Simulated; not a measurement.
**Al–Ga–PH⁺, quartet in cc-pVDZ: errors against UCCSDT(Q)**

Geometry: that of the Al–Ga–PH, triplet, kept fixed.

```yaml
atoms:
  - { symbol: Al, position_ang: [0.0001, -0.3148, 2.9331] }
  - { symbol: Ga, position_ang: [-0.0003, -0.3088, 0.4650] }
  - { symbol: P, position_ang: [0.0001, -0.4037, -1.7023] }
  - { symbol: H, position_ang: [0.0001, 1.0273, -1.6959] }
```

Basis cc-pVDZ. Correlated methods freeze the noble-gas cores and the filled d shells of p-block atoms, which leaves 11 electrons in 44 orbitals. R marks a restricted (for open shells ROHF) determinant, U an unrestricted one. No spin–orbit coupling is included, and no scalar relativity.

Full CI isn't at hand for all of this; UCCSDT(Q) serves as the reference, and is uncertain by about the last step of the cluster series. The frozen core follows each run's orbitals, which can shift R against U totals by a few meV for light atoms and by up to 0.1 eV past Ca.

```
UHF ⟨S²⟩                          : 3.782
T1 diagnostic (RCCSD)             : 0.0449
largest doubles amplitude (RCCSD) : 0.081
T1 diagnostic (UCCSD)             : 0.0334
```

```tsv
level	E − E(UCCSDT(Q)) (mEh)	share of correlation (%)	wall time
UHF	210.97	3.06	–
UMP2	51.07	76.53	–
UCCSD	10.94	94.97	–
UCCSD(T)	2.77	98.73	38 s
UCCSDT	0.65	99.70	–
```

The correlation energy at UCCSDT(Q), counted from RHF, is -5.922 eV. That run took 2.1 min on 1 thread of Arm Neoverse V1, shared host.

Run but not shown, since their state or frozen core can't be matched to the reference's or they repeat it: RHF, RMP2, RCCSD, RCCSD(T), BCCD(T), RCCSDT, RCCSDT(Q).

Times hold each run's SCF and search for its determinant on a shared host, so for small cases they say little of a method's own cost; they ran on 1 thread of Arm Neoverse V1.
